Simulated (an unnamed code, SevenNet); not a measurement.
**How the equilibrium lattice constant a of BiOCl (P4/nmm, No. 129) moves with the method**

No measured value is used here.

```tsv
level (code)	value (Å)
SevenNet-l3i5 (SevenNet)	3.898
LDA (unnamed code)	3.851
PBE (unnamed code)	3.909
PBEsol (unnamed code)	3.879
PBE-D3(BJ) (unnamed code)	3.906
PBE-D4 (unnamed code)	3.906
r²SCAN+rVV10 (unnamed code)	3.887
```

Density-functional levels without +SOC have no spin–orbit coupling. The unnamed code's density-functional and Hartree–Fock values are scalar-relativistic unless marked +SOC, with PAW data made under PBE.

Machine-learned potentials (SevenNet-l3i5) are trained on DFT data, which may include these solids.

The unnamed code is a first-principles code.
